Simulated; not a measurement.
Width of the whole s-p valence band of wurtzite BeO at several levels of theory

No measured value is used here.

```
level (code)                              value (eV)  cell (Å³/atom)
----------------------------------------  ----------  --------------
LDA                                     [?]            6.90
BLYP                                    [?]            6.90
PBE                                   18.70            6.90
PBEsol                                18.66            6.90
r²SCAN                                19.70            6.90
B3LYP (VWN-RPA form)                  19.89            6.90
dielectric-dependent PBE hybrid       20.84            6.90
HSE06                                 20.34            6.90
PBE0                                  20.36            6.90
r²SCAN0                                 [?]            6.90
r²SCANh                               20.31            6.80
Hartree–Fock                            [?]            6.90
```

Task: Complete the blanks.

Result: 
- LDA, value (eV): 18.46
- BLYP, value (eV): 18.58
- r²SCAN0, value (eV): 20.99
- Hartree–Fock, value (eV): 25.03

Widths are read from band energies on the run's k points.  Values are at the measured cell; r²SCANh at the level's own relaxed cell. Cutoffs and k meshes differ between the levels. The program's density-functional and Hartree–Fock values are scalar-relativistic unless marked +SOC, with PAW data made under PBE.
